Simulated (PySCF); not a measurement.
Saddle point of C2H4OS, singlet (C₂H₄OS ([CH3][C]([O])[SH]) → C₂H₄OS (C=C(O)S); bonds formed: H1–O5; bonds broken: H1–C2), PBE0-D4/def2-TZVP structure:

```xyz
8
angstrom
H -1.0808 0.6490 -0.9378
C -0.3454 -0.6130 -0.5931
C -0.0067 0.5103 0.2007
S 0.8437 0.6487 1.6963
O -0.5165 1.5743 -0.3013
H -0.4178 -1.6098 -0.1716
H 0.1502 -0.5756 -1.5639
H 1.3733 -0.5838 1.6705
```

Energies are electronic, without zero-point energy. Barriers and step energies count from the start structure reached by relaxing down the imaginary mode; all methods use the PBE0-D4 structures, on which another method's saddle can fall below an end. PySCF 2.14 with density fitting (its default auxiliary sets; JK sets also for MP2 and CCSD(T)); basis: def2-TZVPP, with def2-QZVPP for the basis limit; cores frozen in the correlated methods. B3LYP uses VWN-RPA correlation. Extrapolation: Hartree–Fock as exp(−7.88 √X), correlation as X^−2.97.

```json
{"method": "SPW92", "barrier (eV)": "2.456", "step energy (eV)": "0.791"}
{"method": "PBE-D4", "barrier (eV)": "?", "step energy (eV)": "0.921"}
{"method": "r2SCAN-D4", "barrier (eV)": "2.878", "step energy (eV)": "0.922"}
{"method": "PBE0-D4", "barrier (eV)": "2.904", "step energy (eV)": "0.869"}
{"method": "B3LYP-D4", "barrier (eV)": "3.002", "step energy (eV)": "0.889"}
{"method": "BHLYP-D4", "barrier (eV)": "3.245", "step energy (eV)": "0.849"}
{"method": "wB97M-V", "barrier (eV)": "?", "step energy (eV)": "0.843"}
{"method": "HF", "barrier (eV)": "3.700", "step energy (eV)": "0.896"}
{"method": "MP2", "barrier (eV)": "?", "step energy (eV)": "0.860"}
{"method": "CCSD", "barrier (eV)": "3.180", "step energy (eV)": "0.840"}
{"method": "CCSD(T)", "barrier (eV)": "3.055", "step energy (eV)": "0.855"}
```

Task: Fill in the withheld barriers. (Judge from chemistry; the value comes from the calculation.)

Result: By the calculation: wB97M-V 2.976; MP2 2.962; PBE-D4 2.704 eV. Each is the energy of the saddle less that of the start structure, by the same method.

For comparison, the barrier by CCSD(T) at an estimated basis limit (MP2 extrapolated from triple and quadruple zeta, plus CCSD(T) − MP2 in triple zeta) is 3.027 eV.

The T1 diagnostic stays at or below 0.019.

Labels in which every atom is bracketed show which atoms are joined, not bond orders.

For scale, one of the runs: CCSD(T)/def2-TZVPP, 191 basis functions, launched by `OMP_NUM_THREADS=4 python run.py`. The run took 8.8 min on 4 CPU threads of an Intel Xeon (shared host), with 2.2 GiB of host memory at its peak.
